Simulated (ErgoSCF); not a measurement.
# AlH3 (SMILES [H][Al]([H])[H]): levels of theory compared

Aim: a comparison of 6 runs (HF/STO-3G, HF/3-21G, HF/def2-SVP, HF/cc-pVTZ, B3LYP/6-31G*, PBE/6-311G**) of AlH3. 

The calculation is run with ErgoSCF 3.8.

1 further run of the same task is left out (set aside as unsound or not needed).

## (1) The structure to begin with

AlH3 has 4 atoms, charge 0, and is taken as a singlet. SMILES: `[H][Al]([H])[H]`. Geometry: a GFN2-xTB relaxation, a rough one for these elements and not checked as a minimum.

Bond lengths: Al1–H2 1.553 Å, Al1–H3 1.553 Å, Al1–H4 1.553 Å. Angles: H2–Al1–H3 120.0°, H2–Al1–H4 120.0°, H3–Al1–H4 120.0°.

## (2) A single-point energy at HF/STO-3G (run 1)

job.ego

```
# AlH3
set_nthreads("env")
molecule_inline
Al  -0.00001890  -0.00003779   0.00003779
H    2.93408327  -0.05767444   0.02760890
H   -1.41693555   2.56972517  -0.03613156
H   -1.51712882  -2.51201294   0.00846597
EOF
charge = 0
scf.max_number_of_iterations = 120
tmpdir = "."
basis = "STO-3G"
scf.use_diagonalization = 1
scf.output_mulliken_pop = 1
run "HF"
```

The basis set STO-3G is read from a file made from the Basis Set Exchange's data (not shown).

Started as:

```bash
$ ergo < job.ego
```

The log of the run:

```text
INMA ERGO version 3.8
INMA Al (charge=13.0) -0.000019 -0.000038 0.000038
INMA H (charge=1.0) 2.934083 -0.057674 0.027609
INMA H (charge=1.0) -1.416936 2.569725 -0.036132
INMA H (charge=1.0) -1.517129 -2.512013 0.008466
INMA  charge := 0
INMA  max_number_of_iterations := 120
INMA  basis := STO-3G
INMA Basis really set to STO-3G
INMA  use_diagonalization := 1
INMA  output_mulliken_pop := 1
INMA running HF
INMA Running HF
INSC SCF_general constructor, number of basis functions: 12
INSC Min internuclear distance:      2.93457 a.u.  =      1.55291 Angstrom
INSC Max internuclear distance:      5.08317 a.u.  =      2.68990 Angstrom
INSC Euclidean norm of overlap matrix =          1.78369285293  (acc 1.49e-08)
INSC Euclidean norm of invCholFactor after truncation =          1.66050929762
INSC Beginning of SCF cycle 1
INSC nuclearEnergy, energy_2el, energy = 13.879460, 78.762894, -197.372076
INSC Energy   1 =       -197.37207623452
INSC maxabs FDS-SDF is       21
INDE E_HOMO =         -0.59634346497
INDE E_LUMO =         -0.37593108445
INSC Beginning of SCF cycle 2
INSC nuclearEnergy, energy_2el, energy = 13.879460, 117.074697, -239.964920
INSC Energy   2 =       -239.96492023099
INSC maxabs FDS-SDF is    0.631
INSC using DIIS to get combined Fock matrix, number of iters used for DIIS:  2
INDE E_HOMO =         -0.25334862298
INDE E_LUMO =          0.53339176306
INSC Beginning of SCF cycle 3
INSC nuclearEnergy, energy_2el, energy = 13.879460, 109.176137, -240.717258
INSC Energy   3 =       -240.71725752795  ( diff     -0.752337296952021 )
INSC maxabs FDS-SDF is   0.0594
INSC using DIIS to get combined Fock matrix, number of iters used for DIIS:  3
INDE E_HOMO =         -0.33697569651
INDE E_LUMO =          0.33465232555
INSC Beginning of SCF cycle 4
INSC nuclearEnergy, energy_2el, energy = 13.879460, 109.612197, -240.720545
INSC Energy   4 =       -240.72054456703  ( diff     -0.003287039089315 )
INSC maxabs FDS-SDF is  0.00283
INSC using DIIS to get combined Fock matrix, number of iters used for DIIS:  4
INDE E_HOMO =         -0.34150340635
INDE E_LUMO =          0.32585864085
INSC Beginning of SCF cycle 5
INSC nuclearEnergy, energy_2el, energy = 13.879460, 109.614430, -240.720567
INSC Energy   5 =       -240.72056708626  ( diff     -0.000022519223307 )
INSC maxabs FDS-SDF is 0.000293
INSC using DIIS to get combined Fock matrix, number of iters used for DIIS:  5
INDE E_HOMO =         -0.34113593582
INDE E_LUMO =          0.32612136803
INSC Beginning of SCF cycle 6
INSC nuclearEnergy, energy_2el, energy = 13.879460, 109.613969, -240.720568
INSC Energy   6 =       -240.72056759201  ( diff     -0.000000505750478 )
INSC maxabs FDS-SDF is 2.93e-05
INSC using DIIS to get combined Fock matrix, number of iters used for DIIS:  6
INDE E_HOMO =         -0.34116389959
INDE E_LUMO =          0.32611745173
INSC Beginning of SCF cycle 7
INSC nuclearEnergy, energy_2el, energy = 13.879460, 109.613995, -240.720568
INSC Energy   7 =       -240.72056759618  ( diff     -0.000000004171227 )
INSC maxabs FDS-SDF is  3.9e-06
INSC using DIIS to get combined Fock matrix, number of iters used for DIIS:  7
INDE E_HOMO =         -0.34116320307
INDE E_LUMO =          0.32611520890
INSC Beginning of SCF cycle 8
INSC nuclearEnergy, energy_2el, energy = 13.879460, 109.613998, -240.720568
INSC Energy   8 =       -240.72056759619  ( diff     -0.000000000010260 )
INSC maxabs FDS-SDF is  8.3e-08
RESC CONVERGED after   8 iterations.
RESC FINAL ENERGY:       -240.72056759619
TISC Main SCF loop took      0.13 usr cpu s       0.01 sys cpu s       0.14 wall s
INSC SCF: dipole_moment_x [atomic units] =      -0.00001203
INSC SCF: dipole_moment_y [atomic units] =      -0.00004969
INSC SCF: dipole_moment_z [atomic units] =       0.00006853
INSC Sum of Mulliken charges (electrons):      16.0000000
INSC Mulliken charge of atom 0 =       0.8494581
INSC Mulliken charge of atom 1 =      -0.2831519
INSC Mulliken charge of atom 2 =      -0.2831544
INSC Mulliken charge of atom 3 =      -0.2831518
INSC Sum of Mulliken atomic charges:       0.0000000
```

It took 0.48 s on 1 thread of Arm Neoverse V2, shared host; peak memory 0.26 GiB.

## (3) The energy at HF/3-21G (run 2)

run.inp

```
# single point, AlH3
set_nthreads("env")
molecule_inline Angstrom
Al      -0.000010      -0.000020       0.000020
H        1.552650      -0.030520       0.014610
H       -0.749810       1.359840      -0.019120
H       -0.802830      -1.329300       0.004480
EOF
basis = "3-21G"
scf.use_diagonalization = 1
scf.max_number_of_iterations = 120
tmpdir = "."
scf.output_mulliken_pop = 1
run "HF"
```

The basis set 3-21G is read from a file made from the Basis Set Exchange's data (not shown).

Started as:

```bash
$ ergo run.inp
```

The log of the run:

```text
[...]
INSC SCF_general constructor, number of basis functions: 19
[...]
INSC Energy   1 =       -143.41414215414
[...]
INDE E_LUMO =          0.03273141971
[...]
INSC Energy   9 =       -242.28226311619  ( diff     -0.000000000003013 )
[...]
RESC CONVERGED after   9 iterations.
RESC FINAL ENERGY:       -242.28226311619
[...]
INSC SCF: dipole_moment_x [atomic units] =      -0.00002829
INSC SCF: dipole_moment_y [atomic units] =      -0.00006418
INSC SCF: dipole_moment_z [atomic units] =       0.00006939
[...]
```

It took 0.53 s on 1 thread of Arm Neoverse V2, shared host; peak memory 0.26 GiB.

## (4) The energy at HF/def2-SVP (run 3)

ergo.in

```
set_nthreads("env")
molecule_inline Angstrom
Al      -0.000010      -0.000020       0.000020
H        1.552650      -0.030520       0.014610
H       -0.749810       1.359840      -0.019120
H       -0.802830      -1.329300       0.004480
EOF
scf.use_diagonalization = 1
scf.max_number_of_iterations = 120
basis = "def2-SVP"
tmpdir = "."
scf.output_mulliken_pop = 1
run "HF"
```

The basis set def2-SVP is read from a file made from the Basis Set Exchange's data (not shown).

Started as:

```bash
$ ergo < ergo.in
```

The log of the run:

```text
[...]
INSC SCF_general constructor, number of basis functions: 33
[...]
INSC Energy   1 =        -93.77820861328
[...]
INDE E_LUMO =          0.03829989400
[...]
INSC Energy  10 =       -243.55526371347  ( diff     -0.000000000001421 )
[...]
RESC CONVERGED after  10 iterations.
RESC FINAL ENERGY:       -243.55526371347
[...]
INSC SCF: dipole_moment_x [atomic units] =      -0.00003307
INSC SCF: dipole_moment_y [atomic units] =      -0.00006573
INSC SCF: dipole_moment_z [atomic units] =       0.00006976
[...]
```

Run time: 1.2 s. Hardware: 1 thread of Arm Neoverse V2, shared host; peak memory 0.26 GiB.

Runs 4 to 5 aren't shown in full; the table further down has their settings and results.

## (5) A single-point energy at PBE/6-311G(d,p) (run 6)

input.ego

```
set_nthreads(1)
molecule_inline
Al    -0.00001890    -0.00003779     0.00003779
H      2.93408327    -0.05767444     0.02760890
H     -1.41693555     2.56972517    -0.03613156
H     -1.51712882    -2.51201294     0.00846597
EOF
XC.sparse_mode = 0
XC.radint = 1e-11
XC.angint = 41
tmpdir = "."
scf.max_number_of_iterations = 120
scf.use_diagonalization = 1
charge = 0
scf.output_mulliken_pop = 1
basis = "6-311G**"
run "PBE"
```

The basis set 6-311G** is read from a file made from the Basis Set Exchange's data (not shown).

Started as:

```bash
$ ergo input.ego
```

The log of the run:

```text
[...]
INDF Weighted mixed functional:
[...]
INSC Energy   1 =       -112.73708476840
[...]
INDE E_LUMO =         -0.09227512161
[...]
INSC Energy  11 =       -244.04566529706  ( diff     -0.000000000138130 )
[...]
RESC CONVERGED after  11 iterations.
RESC FINAL ENERGY:       -244.04566529706
[...]
INSC SCF: dipole_moment_x [atomic units] =      -0.00002867
INSC SCF: dipole_moment_y [atomic units] =      -0.00005614
INSC SCF: dipole_moment_z [atomic units] =       0.00005524
[...]
```

Run time: 2 s. Hardware: 1 thread of Arm Neoverse V2, shared host; peak memory 0.26 GiB.

## (6) Overview of the runs

| run | level | integration grid | radint | energy (Eh) | dipole moment (D) | wall time |
| --- | --- | --- | --- | --- | --- | --- |
| 1 | HF/STO-3G | – | – | -240.720568 | 0.00 | 0.48 s |
| 2 | HF/3-21G | – | – | -242.282263 | 0.00 | 0.53 s |
| 3 | HF/def2-SVP | – | – | -243.555264 | 0.00 | 1.2 s |
| 4 | HF/cc-pVTZ | – | – | -243.643611 | 0.00 | 28 s |
| 5 | B3LYP/6-31G* (spherical functions) | Turbo | 1e-11 | -244.202140 | 0.00 | 1.5 s |
| 6 | PBE/6-311G** | Turbo | 1e-11 | -244.045665 | 0.00 | 2 s |

## (7) What came out

| quantity | value |
| --- | --- |
| run 6: total energy | -244.04567 Eh |
| run 6: dipole moment | 0.00 D |

Totals of different functionals can't be ranked against each other. In run 1 the basis is minimal, so the values are rough. All runs together took 34 s, the longest 28 s.
